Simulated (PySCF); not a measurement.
Compound: trans-1,3-pentadiene, C₅H₈.
SMILES with atom numbers: `[CH2:1]=[CH:2]/[CH:3]=[CH:4]/[CH3:5]` (hydrogens: H6, H7 on C1; H8 on C2; H9 on C3; H10 on C4; H11, H12, H13 on C5)

Geometry (GFN2-xTB, Å), atoms numbered from 1 in this order:
```
atom  x, y, z in Å
C1    -2.588    0.549    0.207
C2    -1.514   -0.147   -0.151
C3    -0.165    0.194    0.238
C4     0.910   -0.505   -0.121
C5     2.308   -0.171    0.271
H6    -3.580    0.268   -0.100
H7    -2.509    1.431    0.822
H8    -1.621   -1.029   -0.770
H9    -0.054    1.075    0.858
H10    0.796   -1.385   -0.741
H11    2.338    0.722    0.891
H12    2.754   -0.998    0.824
H13    2.920   -0.004   -0.615
```

The closed-shell ground state was solved at several levels (PySCF, density fitting, gas phase, non-relativistic).

| level | basis functions | HOMO (eV) | LUMO (eV) | gap (eV) | dipole (D) |
| --- | --- | --- | --- | --- | --- |
| PBE0/pcSseg-1 | 125 | -6.48 | -0.54 | 5.94 | 0.67 |
| PBE0/def2-SVPD | 164 | -6.49 | -0.59 | 5.90 | 0.67 |
| CAM-B3LYP/def2-SVPD | 164 | -7.71 | 0.52 | 8.23 | 0.65 |

Problem. What might B3LYP/pcJ-1 (215 basis functions) give for the same quantities?

Solution. HOMO -6.25 eV, LUMO -0.73 eV, gap 5.52 eV, dipole 0.64 D.

Problem. Over all these levels, which gives the widest orbital gap and which the narrowest?

Solution. CAM-B3LYP/def2-SVPD (range-separated hybrid) has the widest, 8.23 eV, and B3LYP/pcJ-1 (global hybrid, 20 % exact exchange) the narrowest, 5.52 eV. Functional and basis both differ between the two, so the spread mixes both effects.

Problem. How far do the dipole and the HOMO energy spread over the levels?

Solution. The dipole runs from 0.64 to 0.67 D (mean 0.66 D) and the HOMO from -7.71 to -6.25 eV.

One conformer stands for the species.

Wall time of the runs with 13 atoms in the input: TDDFT CAM-B3LYP/def2-SVPD, 16 s; PBE0/pcSseg-1 NMR shielding, 25 s; B3LYP/pcJ-1 indirect spin-spin coupling, 29 s; TDDFT PBE0/def2-SVPD, 33 s. They ran on one thread of Intel Xeon at 2.5 GHz (where recorded). The times give a sense of scale, and aren't a controlled comparison. Some hosts were shared, so the times are rough.
